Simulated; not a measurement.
Compare A (`CCCC#N`) with its isomer B (`CC1=NC1C`).

Gas-phase electronic energies from the program, PBE0-D4/def2-TZVP geometries. CCSD(T)/CBS is the MP2 limit (def2-TZVPP, def2-QZVPP) plus CCSD(T) − MP2 in def2-TZVPP, frozen cores. DFT in def2-TZVPP. B3LYP here is the variant with VWN-RPA as its local correlation; programs differ in this. Each species was taken in one conformer, which may not be the lowest.

(1) Which isomer does CCSD(T)/CBS put lower? Give the gap. (An estimate is asked.)

(2) Give E(B) − E(A) in kcal/mol with HF/def2-TZVPP, B3LYP, CCSD(T)/def2-TZVPP, PBE-D4, CCSD/def2-TZVPP, PBE0-D4, r2SCAN-D4. (Best estimate.)

Largest T1 diagnostic: 0.011.

## Answers

(1) Computed: A, by 36.6 kcal/mol.

(2) The calculation gave: HF/def2-TZVPP 42.7, B3LYP 35.6, CCSD(T)/def2-TZVPP 37.4, PBE-D4 29.9, CCSD/def2-TZVPP 38.4, PBE0-D4 31.1, r2SCAN-D4 32.4. None reverses the order clearly.

In def2-TZVPP, CCSD(T) changes the Hartree–Fock value by −5.3 kcal/mol (the triples alone add −1.0 kcal/mol) and MP2 changes it by −5.3 kcal/mol. From PBE to PBE0 (25 % exact exchange), in def2-TZVPP and without D4, E(B) − E(A) moves by +1.2 kcal/mol.

Wall times of runs on species here (12 atoms): PBE-D4/def2-TZVPP single point (2 runs), 1.9 to 2.6 s each; PBE0-D4/def2-TZVP vibrational analysis, 2.4 min. They ran on 4 threads of Arm Neoverse V1 or Arm Neoverse V2. The hosts were shared, and the program was a development build.
